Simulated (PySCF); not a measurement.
## Frontier levels across methods

C₃H₃F₃.
SMILES with atom numbers: `[F:1]/[CH:2]=[CH:3]/[CH:4]([F:5])[F:6]` (hydrogens: H7 on C2; H8 on C3; H9 on C4)

Cartesian coordinates in Å at the PBE0-D3(BJ)/def2-SVP level; atoms count from 1:
```xyz
9
C3H3F3 angstrom
F      2.5261   -0.1702   -0.4429
C      1.2842    0.2731   -0.3398
C      0.2828   -0.5049    0.0555
C     -1.1145   -0.0009    0.1735
F     -1.5693   -0.1804    1.4363
F     -1.1811    1.3212   -0.1078
H      1.1761    1.3264   -0.6132
H      0.4620   -1.5529    0.3082
H     -1.8116   -0.5258   -0.5056
```

Basis pcSseg-2 throughout (PySCF), one geometry. The structure is a single PBE0-D3(BJ)/def2-SVP conformer in the gas phase; no vibrational or solvent corrections.

Q: How do the orbital energies, the gap and the dipole change with the method?

A: 
| method | kind | HOMO (eV) | LUMO (eV) | gap (eV) | μ (D) | SCF cycles |
| --- | --- | --- | --- | --- | --- | --- |
| BLYP | GGA | -6.80 | -1.39 | 5.41 | 1.37 | 16 |
| OPBE | GGA | -6.86 | -1.33 | 5.53 | 1.30 | 16 |
| B97-D | GGA | -6.87 | -1.38 | 5.50 | 1.36 | 16 |
| PBE | GGA | -6.92 | -1.49 | 5.44 | 1.35 | 15 |
| KT2 | GGA | -6.95 | -1.46 | 5.49 | 1.36 | 16 |
| KT3 | GGA | -6.96 | -1.44 | 5.52 | 1.34 | 16 |
| BP86 | GGA | -7.01 | -1.56 | 5.45 | 1.35 | 15 |
| LDA | LDA | -7.14 | -1.76 | 5.38 | 1.40 | 15 |
| B97-2 | global hybrid | -7.92 | -0.51 | 7.41 | 1.42 | 14 |
| B3LYP | global hybrid | -7.98 | -0.74 | 7.23 | 1.44 | 14 |
| PBE0 | global hybrid | -8.19 | -0.47 | 7.72 | 1.43 | 14 |
| mPW1PW91 | global hybrid | -8.21 | -0.48 | 7.73 | 1.43 | 14 |
| BHandHLYP | global hybrid | -9.33 | 0.60 | 9.93 | 1.53 | 13 |
| CAM-B3LYP | range-separated hybrid | -9.59 | 0.63 | 10.22 | 1.48 | 13 |
| wB97X-D | range-separated hybrid | -10.05 | 1.39 | 11.44 | 1.44 | 14 |
| LC-wPBE | range-separated hybrid | -10.96 | 1.86 | 12.82 | 1.47 | 13 |
| HF | Hartree–Fock | -10.96 | 2.76 | 13.72 | 1.60 | 11 |

The HOMO spans 4.16 eV, from BLYP down to HF, and the gap runs from 5.38 eV (LDA) to 13.72 eV (HF). Over the methods BLYP (0 %), OPBE (0 %), B97-D (0 %), PBE (0 %), KT2 (0 %), KT3 (0 %), BP86 (0 %), LDA (0 %), B97-2 (21 %), B3LYP (20 %), PBE0 (25 %), mPW1PW91 (25 %), BHandHLYP (50 %), HF (100 %), a straight line through the gap against the share of exact exchange rises by 0.84 eV for each 10 % (correlation coefficient 0.999). The dipole ranges from 1.30 D (OPBE) to 1.60 D (HF). This basis has no diffuse functions.

The vertical ΔSCF ionisation energy at CAM-B3LYP/def2-SVPD is 10.80 eV; −ε(HOMO) comes closest to it with LC-wPBE (10.96 eV) and HF (10.96 eV).

Cost: 18 timed runs behind this (inputs of 9 atoms) took 24 to 54 s of wall time each (median 44 s), on one thread of Arm Neoverse V1. Among them: HF/pcSseg-2 NMR shielding, 24 s; TDDFT CAM-B3LYP/def2-SVPD, 38 s; PBE0/pcSseg-2 NMR shielding, 41 s; PBE/pcSseg-2 NMR shielding, 46 s; wB97X-D/pcSseg-2 NMR shielding, 48 s; LC-wPBE/pcSseg-2 NMR shielding, 54 s. This isn't a like-for-like benchmark. The hosts were shared with other jobs.
